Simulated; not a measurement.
System: cubic ReO₃. Method: PBE-D3(BJ) (plane waves, PAW).

Run with plane-wave cutoff 520 eV, 14×14×14 k mesh, Fermi–Dirac smearing 0.05 eV, no spin polarisation, scalar-relativistic PAW data made under PBE.

Cell (relaxed at this level):

```
CELL_PARAMETERS angstrom
      3.76507     0.00000     0.00000
      0.00000     3.76507     0.00000
      0.00000     0.00000     3.76507
ATOMIC_POSITIONS crystal
  Re 0.00000 0.00000 0.00000
  O  0.50000 0.00000 0.00000
  O  0.00000 0.50000 0.00000
  O  0.00000 0.00000 0.50000
```

Task: What does this level give for the bulk modulus B0 and pressure derivative B′ of the bulk modulus?

Result: 
- bulk modulus B0 = 247 GPa
- pressure derivative B′ of the bulk modulus = 4.6

The run finds no gap.

Spin–orbit coupling is not included.

The computed numbers hold no vibrational or temperature effects.

Cost on a shared machine: around 40 core-seconds (rough).
